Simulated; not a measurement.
**Structure relaxation of BaZn2**

Level of theory: DFT PBE, scalar-relativistic, plane waves, PAW. Cutoff 420 eV, Γ-centred k mesh, Gaussian smearing, no spin polarisation in the final step.

The start puts BaZn2 on the tetragonal zirconia structure type (P4_2/nmc, No. 137), with Ba in place of Zr, Zn in place of O, at a guessed volume.

```
CELL_PARAMETERS angstrom
4.82450 0.00000 0.00000
0.00000 4.82450 0.00000
0.00000 0.00000 6.94542
ATOMIC_POSITIONS crystal
Ba 0.00000 0.00000 0.00000
Ba 0.50000 0.50000 0.50000
Zn 0.00000 0.50000 0.20300
Zn 0.00000 0.50000 0.70300
Zn 0.50000 0.00000 0.29700
Zn 0.50000 0.00000 0.79700
```

Cell and atoms relax at zero pressure; the relaxation can't lower the symmetry of the start. After a coarse first stage the cell is made exact in the group found at 0.06 Å.

The zero of energy is the elements' standard structures at the same level; no fitted shifts are applied.

**Question.** Which crystal results?

**Answer.** It ends in I4/mmm (No. 139). Conventional cell: a = 4.064 Å, c = 11.088 Å. Around Ba lie 8 Zn at 3.44 Å and 4 Ba at 4.06 Å; around Zn lie 4 Zn at 2.87 Å.

Space group I4/mmm (No. 139). a = 4.064 Å, b = 4.064 Å, c = 11.088 Å, α = 90.00°, β = 90.00°, γ = 90.00°
```json
{"atom": "Ba", "site": "2a", "symmetry": "4/mmm", "x": "0.0000", "y": "0.0000", "z": "0.0000"}
{"atom": "Zn", "site": "4d", "symmetry": "-4m2", "x": "0.0000", "y": "0.5000", "z": "0.2500"}
```

**Question.** What are its volume, energy, density and gap?

**Answer.** The volume per atom is 30.51 Å³ and the density is 4.86 g/cm³. The energy over the elements is 0.02 eV/atom. The gap on the 16×16×16 mesh is 0 eV (a metal).

The final run used a 16×16×16 mesh on its 3-atom cell and 0.10 eV smearing. For metals, differences of a few meV/atom aren't resolved. Symmetry constrained the relaxation, so the result can be a saddle point.

Cost: 3 runs of about 6 core-minutes in all, on Arm Neoverse V2 (shared hosts).